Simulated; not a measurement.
System: Al, charge 0, doublet.

Total energies in hartree. Radicals and triplets start from unrestricted determinants; spin-orbit coupling is neglected. Correlated methods leave the cores frozen. No relativity. Full CI freezes restricted core orbitals, also for open shells.

| species | HF/aug-cc-pV(T+d)Z | CCSD(T)/aug-cc-pV(T+d)Z | HF/aug-cc-pV(Q+d)Z | CCSD(T)/aug-cc-pV(Q+d)Z | FCI/aug-cc-pV(Q+d)Z |
|---|---|---|---|---|---|
| 1: Al (doublet) | -241.87922 | -241.93162 | -241.88045 | -241.93382 | -241.93427 |
| 2: Al- (triplet) | -241.87981 | -241.94722 | -241.88097 | -241.94984 | -241.95088 |

**Question.** Work out the electron affinity (Al- (triplet) against Al (doublet)) in eV: take Hartree-Fock from aug-cc-pV(Q+d)Z, extrapolate the CCSD(T) correlation energy as X^-3 (X = 3, 4), and add FCI - CCSD(T) in aug-cc-pV(Q+d)Z. 1 hartree = 27.211 eV.

**Answer.** 
Species 1: correlation (64·(-0.05337) - 27·(-0.05240))/37 = -0.05408; step -0.00045; E1 = -241.88045 + (-0.05408) + (-0.00045) = -241.93498
Species 2: correlation (64·(-0.06887) - 27·(-0.06741))/37 = -0.06994; step -0.00104; E2 = -241.88097 + (-0.06994) + (-0.00104) = -241.95195
+1·E1 -1·E2 = 0.01697 hartree = 0.46 eV. Measured: 0.43 eV (pymatgen's periodic table). The composite differs from it by +0.03 eV; core, relativistic and spin-orbit terms are not in it.
